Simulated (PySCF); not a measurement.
Gas-phase reaction: 3 CH3COOH = 2 C2H5OH + 2 CO2

Method: PySCF energies plus ideal-gas RRHO corrections (1 bar). 'Table' is the NASA 1993 thermochemical table (part measured, part estimated). S°(298 K) at PBE0/def2-TZVP differs from the NASA 1993 table for C2H5OH (-11 J/mol/K); whether the harmonic model or the table's entry is off was not settled. † marks an energy on the PBE0/def2-TZVP geometry and frequencies; other levels use their own. MP2 freezes the core. All species are closed-shell singlets. B3LYP is the form with VWN-RPA correlation. No R ln 2 is added for the mirror-image form of C2H5OH. MP2 isn't extrapolated to the basis-set limit; its ΔH°(298 K) is 9.4 kJ in def2-SVP and 13.1 kJ in def2-TZVPP. The harmonic model lacks anharmonicity and excited electronic states, which grow with temperature; levels with a mode under 35 cm⁻¹ are left out. Internal rotation in CH3COOH, C2H5OH is treated as a harmonic vibration of one conformer, which makes the entropy rough.

```
level               ΔH°(298 K), kJ  minus table  ΔG°(1800 K), kJ
------------------  --------------  -----------  ---------------
table                         39.8            -           -199.3
B3LYP/def2-TZVP†              21.7        -18.1           -149.0
M06-2X/def2-TZVP†             45.0          5.2           -125.7
MP2/def2-SVP†                  9.4        -30.4           -161.3
PBE/def2-TZVP†                33.9         -5.9           -136.8
PBE0/def2-QZVP†               46.7          6.9           -124.0
PBE0/def2-TZVP                45.1          5.3           -125.5
LDA/def2-TZVP†               104.3         64.5            -66.4
ωB97M-V/def2-TZVP†            49.2          9.4           -121.5
```
